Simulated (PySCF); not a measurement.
Frontier levels across methods

C4H3F.
Z-matrix (Å and degrees, PBE0-D3(BJ)/def2-SVP geometry), rows numbered from 1:
```
F 
C   1  1.3474
C   2  1.3240  1  121.67
C   3  1.4438  2  152.91  1     0.31
C   4  1.3166  3   62.79  2   179.88
H   2  1.0911  1  113.86  3  -179.68
H   4  1.0868  3  147.95  5   179.80
H   5  1.0875  3  148.09  4   179.99
```

Basis pcSseg-2 throughout (PySCF), one geometry. Geometry: PBE0-D3(BJ)/def2-SVP; no solvent, vibrations or thermal averaging.

Question: How do the orbital energies, the gap and the dipole change with the method?

Answer: 
```tsv
method	kind	HOMO (eV)	LUMO (eV)	gap (eV)	μ (D)	SCF cycles
BLYP	GGA	-4.68	-1.81	2.88	3.06	16
B97-D	GGA	-4.76	-1.81	2.95	3.06	16
OPBE	GGA	-4.78	-1.82	2.96	2.97	15
KT2	GGA	-4.81	-1.86	2.94	3.08	16
PBE	GGA	-4.82	-1.94	2.89	3.03	15
KT3	GGA	-4.82	-1.85	2.97	3.05	16
BP86	GGA	-4.91	-2.00	2.91	3.04	15
LDA	LDA	-5.02	-2.19	2.83	3.09	14
B97-2	global hybrid	-5.67	-0.90	4.77	3.19	14
B3LYP	global hybrid	-5.73	-1.12	4.61	3.21	14
PBE0	global hybrid	-5.93	-0.86	5.07	3.20	14
mPW1PW91	global hybrid	-5.95	-0.87	5.08	3.21	14
BHandHLYP	global hybrid	-6.88	0.25	7.13	3.40	13
CAM-B3LYP	range-separated hybrid	-7.23	0.29	7.53	3.29	13
wB97X-D	range-separated hybrid	-7.72	1.02	8.74	3.23	14
HF	Hartree–Fock	-8.22	2.69	10.91	3.61	10
LC-wPBE	range-separated hybrid	-8.54	1.54	10.08	3.26	13
```

The HOMO spans 3.86 eV, from BLYP down to LC-wPBE, and the gap runs from 2.83 eV (LDA) to 10.91 eV (HF). Over the methods BLYP (0 %), B97-D (0 %), OPBE (0 %), KT2 (0 %), PBE (0 %), KT3 (0 %), BP86 (0 %), LDA (0 %), B97-2 (21 %), B3LYP (20 %), PBE0 (25 %), mPW1PW91 (25 %), BHandHLYP (50 %), HF (100 %), a straight line through the gap against the share of exact exchange rises by 0.81 eV for each 10 % (correlation coefficient 0.999). The dipole ranges from 2.97 D (OPBE) to 3.61 D (HF). This basis has no diffuse functions.

Run times: 17 timed runs behind this (inputs of 8 atoms) took 8.4 to 27 s of wall time each (median 21 s), on one thread of Arm Neoverse V1. Of these: HF/pcSseg-2 NMR shielding, 8.4 s; PBE0/pcSseg-2 NMR shielding, 16 s; LDA/pcSseg-2 NMR shielding, 19 s; PBE/pcSseg-2 NMR shielding, 23 s; OPBE/pcSseg-2 NMR shielding, 24 s; LC-wPBE/pcSseg-2 NMR shielding, 27 s. This isn't a like-for-like benchmark. The hosts were shared with other jobs.
